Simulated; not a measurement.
# One shape, several levels: PF3 (phosphorus trifluoride)

Aim: a comparison of 6 runs (B3LYP/6-31G*, BLYP/6-311+G**, CAM-B3LYP/6-311+G**, SVWN5/6-311+G**, revPBE/6-311+G**, CCSD/6-311+G**) of PF3 (phosphorus trifluoride). 

Program for the calculation: unnamed code.

38 further runs of the same task are left out: 6 that didn't finish, 32 set aside as unsound or not needed.

**1. Starting point**

PF3: 4 atoms, total charge 0, spin state singlet. SMILES: `FP(F)F`. The P2–F4 distance was set to 2.357 Å, away from the relaxed value. At this shape a bond of the SMILES string is far longer than usual.

Bond lengths: F1–P2 1.572 Å, P2–F3 1.572 Å. Angles: F1–P2–F3 97.6°. A long bond or contact: P2–F4 2.357 Å.

**2. A single-point energy at B3LYP/6-31G(d) (Cartesian functions) (run 1)**

Input file job.yaml:

```yaml
crystal:
  periodic: [false, false, false]
  atoms:
    - {symbol: F, position_ang: [0.423128, -1.028519, 1.435680]}
    - {symbol: P, position_ang: [-0.708772, -0.050719, 0.953480]}
    - {symbol: F, position_ang: [-1.473172, -1.061819, 0.024280]}
    - {symbol: F, position_ang: [0.525000, 1.045200, -0.730000]}
basis:
  gaussian: {orbitals: "6-31G*"}
magnetization: {spin_polarized: false, initial_magnetization: 0}
hamiltonian: {xc: {name: B3LYP}}
accuracy: high
output: {orbitals: {seedname: orbitals}}
```

On the command line:

```
$ dft run job.yaml --threads 1 --pin off --max-ram 3480MiB --events-out events.jsonl --progress --plain --runs-dir runs
```

What it wrote:

```text
Warning: RAYON_NUM_THREADS=1 ignored (pool sized by the plan → 1); use --threads N
Functional definition: B3LYP
  name "B3LYP"
  parameter a0 = 0.2
  parameter ax = 0.72
  parameter ac = 0.81
  exchange = (1 - a0 - ax)*slater_x + ax*b88_x + a0*exact_x
  correlation = (1 - ac)*vwn_rpa_c + ac*lyp_c
1208 factors; integrals over basis functions are off by at most 3.3e-9 eV
mean field evaluation 1: about -17431.7353 eV, gradient 5.8e1 eV
mean field evaluation 2: about -17164.2246 eV, gradient 2.5e2 eV
mean field evaluation 4: about -17437.8124 eV, gradient 1.9e1 eV
mean field evaluation 8: about -17438.3163 eV, gradient 3.5e-1 eV
mean field evaluation 16: about -17438.3725 eV, gradient 2.4e-4 eV
mean field -17438.37245765 eV, -640.8483676651 hartree, gradient 7.8e-8 eV, S^2 0.000000; 0 other end points of the search recorded, 0 dependent functions left out
reference -17438.37248460 eV, -640.8483686555 hartree; 21, 21 occupied and 43, 43 virtual orbitals, 1208 factors
Total energy: -17438.37248460 eV, -640.8483686555 hartree
```

It took 3.3 s on 1 thread of Arm Neoverse V1, shared host; peak memory 0.16 GiB.

**3. The energy at BLYP/6-311+G(d,p) (run 2)**

Input file molecule.yaml:

```yaml
basis:
  gaussian: {orbitals: 6-311+G_st__st_-spherical.json}
crystal:
  periodic: [false, false, false]
  atoms:
    - {symbol: F, position_ang: [0.423128, -1.028519, 1.435680]}
    - {symbol: P, position_ang: [-0.708772, -0.050719, 0.953480]}
    - {symbol: F, position_ang: [-1.473172, -1.061819, 0.024280]}
    - {symbol: F, position_ang: [0.525000, 1.045200, -0.730000]}
hamiltonian: {xc: {name: BLYP}}
accuracy: high
output: {orbitals: {seedname: orbitals}}
```

The basis set 6-311+G** is read from a file made from the Basis Set Exchange's data (not shown).

On the command line:

```
$ dft run molecule.yaml --threads 1 --pin off --max-ram 3480MiB --events-out events.jsonl --progress --plain --runs-dir runs
```

What it wrote:

```text
Warning: RAYON_NUM_THREADS=1 ignored (pool sized by the plan → 1); use --threads N
Functional definition: BLYP
  name "BLYP"
  parameter beta = 0.0042
  parameter a = 0.04918
  parameter b = 0.132
  parameter c = 0.2533
  parameter d = 0.349
  exchange = b88_x(beta = beta)
  correlation = lyp_c(a = a, b = b, c = c, d = d)
1698 factors; integrals over basis functions are off by at most 1.6e-8 eV
mean field evaluation 1: about -17433.9117 eV, gradient 7.0e1 eV
mean field evaluation 2: about -17128.3139 eV, gradient 2.3e2 eV
mean field evaluation 4: about -17440.3284 eV, gradient 2.4e1 eV
mean field evaluation 8: about -17442.1697 eV, gradient 2.0e0 eV
mean field evaluation 16: about -17442.1778 eV, gradient 3.8e-4 eV
mean field -17442.17783749 eV, -640.9882127949 hartree, gradient 4.9e-8 eV, S^2 0.000000; 0 other end points of the search recorded, 0 dependent functions left out
reference -17442.17788999 eV, -640.9882147243 hartree; 21, 21 occupied and 75, 75 virtual orbitals, 1698 factors
Total energy: -17442.17788999 eV, -640.9882147243 hartree
```

Run time: 4.8 s. Hardware: 1 thread of Arm Neoverse V1, shared host; peak memory 0.2 GiB.

Runs 3 to 5 aren't shown in full; the table further down has their settings and results.

**4. The energy at CCSD/6-311+G(d,p) (run 6)**

Input file run.yaml:

```yaml
crystal:
  periodic: [false, false, false]
  atoms:
    - {symbol: F, position_ang: [0.423128, -1.028519, 1.435680]}
    - {symbol: P, position_ang: [-0.708772, -0.050719, 0.953480]}
    - {symbol: F, position_ang: [-1.473172, -1.061819, 0.024280]}
    - {symbol: F, position_ang: [0.525000, 1.045200, -0.730000]}
basis:
  gaussian: {orbitals: 6-311+G_st__st_-spherical.json}
correlation: {method: ccsd, frozen_orbitals: {F: 1, P: 5}}
scf: {omitted_lower_state_checks: [cluster_reference, increment]}
accuracy: high
```

The basis set 6-311+G** is read from a file made from the Basis Set Exchange's data (not shown).

On the command line:

```
$ dft run run.yaml --threads 1 --pin off --max-ram 3480MiB --events-out events.jsonl --progress --plain --runs-dir runs
```

What it wrote, shortened:

```text
Warning: RAYON_NUM_THREADS=1 ignored (pool sized by the plan → 1); use --threads N
Functional definition: HF
  name "HF"
[...]
1698 factors; integrals over basis functions are off by at most 1.6e-8 eV
[...]
mean field -17390.90427265 eV, -639.1039440416 hartree, gradient 1.5e-8 eV, S^2 0.000000; 0 other end points of the search recorded, 0 dependent functions left out; unrestricted orbitals would lower it
8 core orbitals not correlated: weight in the atoms' cores, before any rotation towards them, 1.000 or more for the frozen orbitals, at most 0.000 for the correlated occupied ones
reference -17390.90427265 eV, -639.1039440416 hartree; 13, 13 occupied and 75, 75 virtual orbitals, 1698 factors
second order -20.75434744 eV of doubles, -0.00000000 eV of singles
cycle   1  -19.83582988 eV  change    9.2e-1 eV  update   1.7e-1
[...]
cycle  26  -20.71784201 eV  change   2.4e-10 eV  update   3.1e-9
Total energy: -17411.62211466 eV, -639.8653106924 hartree
Checks for a lower state left out: cluster_reference, increment
```

It took 19 s on 1 thread of Arm Neoverse V1, shared host; peak memory 0.58 GiB.

**5. The series**

| run | level | Cartesian functions | frozen core orbitals | energy (Eh) | HOMO energy (eV) | LUMO energy (eV) | HOMO–LUMO gap (eV) | wall time |
| --- | --- | --- | --- | --- | --- | --- | --- | --- |
| 1 | B3LYP/6-31G* (Cartesian functions) | yes | – | -640.848369 | -8.05 | -3.39 | 4.65 | 3.3 s |
| 2 | BLYP/6-311+G** | no | – | -640.988215 | -7.46 | -4.79 | 2.66 | 4.8 s |
| 3 | CAM-B3LYP/6-311+G** | no | – | -640.918419 | -10.91 | -3.09 | 7.82 | 6 s |
| 4 | SVWN5/6-311+G** | no | – | -637.852784 | -7.72 | -5.12 | 2.60 | 3 s |
| 5 | revPBE/6-311+G** | no | – | -640.823348 | -7.44 | -4.80 | 2.64 | 4.5 s |
| 6 | CCSD/6-311+G** | no | 8 | -639.865311 | – | – | – | 19 s |

**6. Summary of results**

| quantity | value |
| --- | --- |
| run 6: total energy | -639.86531 Eh |
| run 6: correlation energy (8 core orbitals frozen) | -761.4 mEh |
| run 6: T1 diagnostic | 0.024 |

**Reading.** Over runs 1, 2, 3, 4, 5 the HOMO–LUMO gap runs from 2.60 eV (SVWN5/6-311+G**) to 7.82 eV (CAM-B3LYP/6-311+G**). Totals of different functionals can't be ranked against each other. In run 6 the log says that unrestricted orbitals would lower the reference, so the values rest on an unstable closed-shell determinant (other closed-shell runs at this shape may share the fault). All runs together took 41 s, the longest 19 s.
